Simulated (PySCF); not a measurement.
**Spin-orbit coupling and the first ionisation energy along the noble gases**

Two-component X2C-1e calculated with PySCF 2.14: MP2 on generalised Hartree-Fock spinors (GMP2), with spin-orbit coupling off and on (screened by Boettger's factors); no Breit or QED terms. Values in eV; the references (NIST) lie between the lowest levels. Elements whose determinants are no pure J levels are left out.

```json
{"element": "Ne (x2c-TZVPPall-2c, 1s2 frozen)", "configurations": "[Ne] → [He] 2s2 2p5", "spin-free": "21.524", "with spin-orbit": "21.489", "shift": "-0.035", "reference": "21.565"}
{"element": "Ar (x2c-TZVPPall-2c, [Ne] frozen)", "configurations": "[Ar] → [Ne] 3s2 3p5", "spin-free": "15.671", "with spin-orbit": "15.609", "shift": "-0.062", "reference": "15.760"}
{"element": "Kr (x2c-TZVPPall-2c, [Ne] frozen)", "configurations": "[Kr] → [Ar] 3d10 4s2 4p5", "spin-free": "14.060", "with spin-orbit": "13.840", "shift": "-0.220", "reference": "14.000"}
{"element": "Xe (x2c-TZVPPall-2c, [Ar] 3d10 frozen)", "configurations": "[Xe] → [Kr] 4d10 5s2 5p5", "spin-free": "12.421", "with spin-orbit": "12.001", "shift": "-0.420", "reference": "12.130"}
{"element": "Rn (x2c-TZVPPall-2c, [Kr] 4d10 4f14 frozen)", "configurations": "[Rn] → [Xe] 4f14 5d10 6s2 6p5", "spin-free": "11.630", "with spin-orbit": "10.575", "shift": "-1.054", "reference": "10.748"}
```

The largest shift is at Rn, -1.054 eV, where spin-orbit coupling lowers the species with fewer electrons by more than the one with more (starting occupations closed and 6p1/2^2 6p3/2^3).

What remains against the references is mostly the basis and correlation beyond MP2.
